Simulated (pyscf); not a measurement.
`[NH2][GaH][NH2]` -> `[NH2][NH][GaH2]`, a concerted two-bond exchange (singlet surface; Ga–N, H–N broken, N–N, Ga–H formed). Single points on ωB97X-D3(BJ)/def2-SVP structures (PySCF, gas phase). MP2 and CC: frozen core, UHF for open shells. ΔMP2 is the change of the MP2 total energy from the triple- to the quadruple-zeta basis. Energies in kcal/mol from the reactant's lowest minimum found.

Small-basis levels: PySCF, no dispersion term, spherical d functions. 

**Question.** Quick HF/3-21G single points give ΔE‡ = 145.0 kcal/mol and ΔE = +68.7 kcal/mol. What does CCSD(T)/def2-TZVPP + ΔMP2(QZVPP) give, and how far is the quick result from it?

**Answer.** CCSD(T)/def2-TZVPP + ΔMP2(QZVPP) gives ΔE‡ = 121.9 kcal/mol and ΔE = +53.9 kcal/mol. HF/3-21G lies 23.2 kcal/mol over it in the barrier and 14.8 kcal/mol over it in the reaction energy, so on this step it does not hold to within 3.0 kcal/mol. CCSD(T)/def2-TZVPP + ΔMP2(QZVPP) has limits of its own. On the product side the descent ends in a point that may be a rotor saddle (no frequency run), 4.3 kcal/mol over the lowest minimum found and 78.1 kcal/mol under the saddle at ωB97X-D3(BJ)/def2-TZVP. The product is a single molecule: the nitrogen whose Ga–N bond is broken stays near Ga, held through the other nitrogen. At ωB97X-D3(BJ)/def2-TZVP the barrier from the zero used here is 133.0 kcal/mol. From the product side, •HN–NH₂ + GaH₂• lies, by one bond made or cut, 10.5 kcal/mol under this saddle at ωB97M-D3(BJ)/def2-TZVP. The same reactants have a lower exit, to NH₃ + HN=GaH (highest point, the separated products, at +66.0 kcal/mol at ωB97M-D3(BJ)/def2-TZVP, against +130.7 kcal/mol here). One saddle was located; it need not be the lowest between these sides. One closed-shell reference is unstable to symmetry breaking; treat the single-reference values with care. The CCSD(T) − MP2 part came from the unnamed code, without density fitting, on the same reference. The largest closed-shell T1 diagnostic is 0.066, which may signal static correlation. The frozen core leaves the outer d or s,p core shells of the metals and heavy elements correlated in the MP2 and CC values, and def2-TZVPP describes them poorly, which can shift differences by a few kcal/mol. In the def2 sets elements up to Kr have no core potential.
